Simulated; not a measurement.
**What each rung costs, and what it gives**

The pair of H$_{2}$O (SMILES O, atoms 1–3) and OCS (SMILES O=C=S, atoms 4–6), both closed shells, in one local arrangement (a lower one may exist), relaxed at PBE0-D4/def2-TZVP:

```xyz
6
angstrom
O -0.0678 0.2977 -1.5029
H -0.6561 -0.4028 -1.2108
H 0.2560 0.0167 -2.3612
O -0.7234 -0.7909 1.2312
C 0.0659 -0.0534 1.6389
S 1.1254 0.9326 2.2050
```

Interaction energies are counterpoise-corrected; the time is that of the whole pair.

Basis: as named in each row; cores frozen in the correlated methods. B3LYP uses VWN-RPA correlation. Extrapolation: Hartree–Fock as exp(−7.88 √X), correlation as X^−2.97.

Times are rough, for one single point on 4 threads of a shared host (Arm Neoverse V2).

The estimate by CCSD(T) at an estimated basis limit (MP2 extrapolated from triple and quadruple zeta, plus CCSD(T) − MP2 in triple zeta) is -0.079 eV.

| method | basis | time (s) | interaction energy (eV) | method less estimate |
| --- | --- | --- | --- | --- |
| HF | STO-3G | under 1 | -0.022 | 0.057 |
| PBE-D4 | STO-3G | under 1 | -0.060 | 0.019 |
| SPW92 | def2-SVP | under 1 | -0.108 | -0.029 |
| B3LYP-D4 | 6-31G | under 1 | -0.116 | -0.036 |
| PBE-D4 | def2-SVP | under 1 | -0.075 | 0.005 |
| PBE0-D4 | def2-SVP | under 1 | -0.079 | 0.001 |
| CCSD(T) | def2-SVP | under 1 | -0.046 | 0.034 |
| PBE-D4 | def2-TZVPPD | under 1 | -0.077 | 0.002 |
| revPBE-D4 | def2-TZVPPD | 1 | -0.067 | 0.012 |
| BLYP-D4 | def2-TZVPPD | 1 | -0.072 | 0.008 |
| PBE0-D4 | def2-TZVPPD | 1 | -0.077 | 0.003 |
| B3LYP-D4 | def2-TZVPPD | 1 | -0.080 | 0.000 |
| HSE06-D4 | def2-TZVPPD | 1 | -0.076 | 0.003 |
| wB97M-V | def2-SVP | 2 | -0.079 | 0.000 |
| r2SCAN-D4 | def2-TZVPPD | 2 | -0.084 | -0.004 |
| B2PLYP | def2-TZVPPD | 2 | -0.052 | 0.028 |
| wB97X-V | def2-TZVPPD | 3 | -0.079 | 0.001 |
| B97M-V | def2-TZVPPD | 3 | -0.077 | 0.003 |
| wB97M-V | def2-TZVPPD | 4 | -0.078 | 0.001 |
| MP2 | def2-QZVPPD | 6 | -0.073 | 0.006 |
| CCSD(T) | def2-TZVPPD | 30 | -0.070 | 0.009 |

T1 diagnostic: at most 0.021.
